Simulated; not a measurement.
Reaction (hydrogenolysis of a C–N bond): `NC=C=C=O` + H₂ → `C=C=C=O` + NH₃

Isolated molecules relaxed with PBE0-D4/def2-TZVP; ΔE leaves out vibrations. CCSD(T)/CBS is the MP2 limit (def2-TZVPP, def2-QZVPP) plus CCSD(T) − MP2 in def2-TZVPP, frozen cores. This one scheme is used for every species. DFT in def2-TZVPP. Each species was taken in one conformer, which may not be the lowest.

`NC=C=C=O`:

```xyz
8

N     0.109   -0.599    1.427
C     0.317   -0.298    0.140
C    -0.446    0.553   -0.567
C    -0.507    1.029   -1.759
O    -0.695    1.546   -2.787
H    -0.660   -0.175    1.917
H     0.704   -1.241    1.918
H     1.177   -0.816   -0.289
```

H₂:

Z-matrix (Å, degrees):
```
H
H 1 0.746
```

`C=C=C=O`:

Cartesian coordinates in Å:
```
C 0.142 -0.548 0.896
C 0.083 0.393 -0.024
C -0.188 0.777 -1.226
O -0.377 1.290 -2.253
H -0.152 -1.579 0.702
H 0.493 -0.335 1.905
```

NH₃:

Cartesian coordinates in Å:
```
N -0.012 -0.223 0.172
H 0.602 0.498 0.531
H 0.332 -0.476 -0.746
H -0.922 0.201 0.042
```

CCSD(T)/CBS gives -2.2 kcal/mol.

Problem. Another level gave +3.7 kcal/mol. Which?
A. SCS-MP2/def2-TZVPP
B. LC-ωPBE/def2-TZVPP
C. PBE-D4/def2-TZVPP
D. r2SCANh/def2-TZVPP

Solution. D. r2SCANh 3.7, PBE-D4 4.9, SCS-MP2/def2-TZVPP -0.9, LC-ωPBE 0.3 kcal/mol.

Largest T1 diagnostic among the species: 0.019.

In def2-TZVPP, CCSD(T) changes the Hartree–Fock value by +2.2 kcal/mol (the triples alone add +1.7 kcal/mol) and MP2 changes it by +6.0 kcal/mol. Leaving LDA and LC-ωPBE aside and taking each functional with its dispersion term where it has one, the values, not all of them listed here, spread over 5.1 kcal/mol, from BHLYP-D4 to revPBE-D4. LDA lies +4.5 kcal/mol from PBE without D4. At CCSD(T), def2-SVP lies +2.4 kcal/mol from the extrapolated value and def2-TZVPP −0.1 kcal/mol.

CCSD(T)/CBS has its own doubt, a few kJ/mol and more with outer-core shells, so smaller differences from it don't rank the levels.

Wall-clock times of runs on species here (2 to 8 atoms): revPBE-D4/def2-TZVPP single point (4 runs), 0.1 to 1.9 s each; CCSD(T)/def2-SVP single point (4 runs), 0.1 to 4.2 s each; BHLYP-D4/def2-TZVPP single point (4 runs), 0.1 to 2.6 s each; CCSD(T)/def2-QZVPP single point (2 runs), 0.15 to 10 s each; CCSD(T)/def2-TZVPP single point (4 runs), 0.1 to 93 s each; PBE0-D4/def2-TZVP vibrational analysis (4 runs), 0.15 s to 1.8 min each. They ran on 2 threads of various AMD EPYC and Arm Neoverse processors (where recorded). Some hosts were shared with other jobs. The program was a development build.
